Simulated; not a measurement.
A run for the program: R-wB97M-V/def2-TZVPPD on CH6Si (SMILES C[SiH3]) with ghost functions, monomers drawn apart or pushed together. Files ending in .json are basis or fitting sets from the Basis Set Exchange.

Input:
```yaml
crystal:
  periodic: [false, false, false]
  atoms:
    - {symbol: C, position_ang: [-0.50044585, 0.71235976, 5.49923927]}
    - {symbol: Si, position_ang: [-0.21884723, 0.30061974, 3.69138423]}
    - {symbol: H, position_ang: [-1.07257423, -0.07495281, 5.99354118]}
    - {symbol: H, position_ang: [-1.05349595, 1.64766463, 5.60387597]}
    - {symbol: H, position_ang: [0.44913441, 0.82114987, 6.02648514]}
    - {symbol: H, position_ang: [0.53280079, -0.97084306, 3.55658957]}
    - {symbol: H, position_ang: [0.55836529, 1.37495611, 3.02696413]}
    - {symbol: H, position_ang: [-1.51324869, 0.15502716, 2.98212976]}
basis:
  gaussian:
    orbitals: def2-TZVPPD.json
    ghost_atoms:
      - {symbol: N, position_ang: [0.41452016, -0.62546238, -0.36335327]}
      - {symbol: H, position_ang: [1.29003088, -0.52808686, 0.13769779]}
      - {symbol: H, position_ang: [-0.09299095, 0.24524254, -0.25634220]}
      - {symbol: H, position_ang: [-0.12212494, -1.34702964, 0.10398364]}
hamiltonian:
  xc: {name: wB97M-V}
scf: {lower_state_search: off}
```

Program output:

```
WARN dft: RAYON_NUM_THREADS=2 ignored (pool sized by the plan → 2); use --threads N
Functional definition: wB97M-V
these checks for a lower state are left out or cut short: stability, starts, cluster_reference, orbital_swaps, neighbouring_geometries, increment
integrals: 0.23 GiB planned
1171 factors; their error is unknown
integrals: 0.27 GiB planned
387 factors; integrals over basis functions are off by at most 3.9e-5 eV
mean field: 1.91 GiB planned
mean field evaluation 1: about -9008.8642 eV, gradient 3.5e1 eV
mean field evaluation 2: about -9009.9379 eV, gradient 2.6e1 eV
mean field evaluation 4: about -9011.5273 eV, gradient 2.5e-1 eV
mean field evaluation 8: about -9011.5259 eV, gradient 4.3e-2 eV
mean field evaluation 16: about -9011.5259 eV, gradient 1.8e-6 eV
mean field -9011.52585709 eV, -331.1674670166 hartree, gradient 1.8e-6 eV, S^2 0.000000; 0 other end points of the search recorded, 0 dependent functions left out
reference -9011.52591361 eV, -331.1674690934 hartree; 13, 13 occupied and 262, 262 virtual orbitals, 1171 factors
Total energy: -9011.52591361 eV, -331.1674690934 hartree
Checks for a lower state left out: stability, starts, cluster_reference, orbital_swaps, neighbouring_geometries, increment
```

The run converged.

Cost: around 14 core-seconds (rough).
